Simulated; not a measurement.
One change: `FC1C=N1` becomes `CC1C=N1`.

PBE0-D4/def2-TZVP geometries, multiplicity 1.

```
                                                                                  property  `FC1C=N1`
                                                         LUMO energy (PBE/def2-TZVPP) / eV      -2.28
                                                       HOMO energy (B3LYP/def2-TZVPP) / eV      -7.99
                                          size of the dipole moment (B3LYP/def2-TZVPP) / D       2.61
ideal-gas entropy at 298 K and 1 bar (rigid rotor, harmonic PBE0-D4/def2-TZVP) / J/(mol·K)        264
                                                        LUMO energy (PBE0/def2-TZVPP) / eV      -1.10
                                        size of the dipole moment (ωB97M-V/def2-TZVPP) / D       2.62
```

**Question.** What does the change do to each property? (Best estimate.)

**Answer.** The program gave:
```
                                                                                  property  `CC1C=N1`  shift
                                                         LUMO energy (PBE/def2-TZVPP) / eV      -1.67   0.61
                                                       HOMO energy (B3LYP/def2-TZVPP) / eV      -7.38   0.61
                                          size of the dipole moment (B3LYP/def2-TZVPP) / D       2.18  -0.43
ideal-gas entropy at 298 K and 1 bar (rigid rotor, harmonic PBE0-D4/def2-TZVP) / J/(mol·K)        279     15
                                                        LUMO energy (PBE0/def2-TZVPP) / eV      -0.49   0.61
                                        size of the dipole moment (ωB97M-V/def2-TZVPP) / D       2.19  -0.43
```

The zero-point energy changes by 92.4 kJ/mol with +9 modes. Dipoles are sizes alone; their direction can turn.

B3LYP here is the variant with VWN-RPA as its local correlation; programs differ in this.

Positive LUMOs are unbound, so they and the gaps depend on the basis.

Wall times of runs on species here (6 to 9 atoms): PBE0-D4/def2-TZVPP single point (2 runs), 1.4 to 2.6 s each; B97M-V/def2-TZVPP single point (2 runs), 4.7 to 9 s each; wB97M-V/def2-TZVPP single point (2 runs), 6 to 9.5 s each; PBE0-D4/def2-TZVP relaxation (2 runs), 13 to 18 s each; PBE0-D4/def2-TZVP vibrational analysis (2 runs), 44 to 97 s each. They ran on 2 threads of Arm Neoverse V1. The hosts were shared, and the program was a development build.
